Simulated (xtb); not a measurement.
C2H6S, charge +1, quartet, at the geometry of the source list (a state made from the parent by changing its charge; the spin is typed, not shown lowest).

xtb was given this input:
```
$ xtb mol.xyz --gfn 0 --chrg 1 --uhf 3 --json

# file mol.xyz
9

C     -0.79640000     0.53010000     0.05840000
C      0.09700000    -0.67710000    -0.14880000
S      1.71710000    -0.49070000     0.67610000
H     -1.76070000     0.36040000    -0.41580000
H     -0.34760000     1.42080000    -0.37700000
H     -0.95460000     0.70670000     1.11970000
H     -0.33710000    -1.56940000     0.30160000
H      0.27990000    -0.86670000    -1.20670000
H      2.10240000     0.58600000    -0.00740000
```

Task: What does this run give for the partial charges in atom order, total energy?

Result: 
The partial charges in atom order is C1 -0.40, C2 -0.17, S3 0.17, H4 0.27, H5 0.25, H6 0.26, H7 0.23, H8 0.22, H9 0.17 and the total energy is -8.8043 Eh.
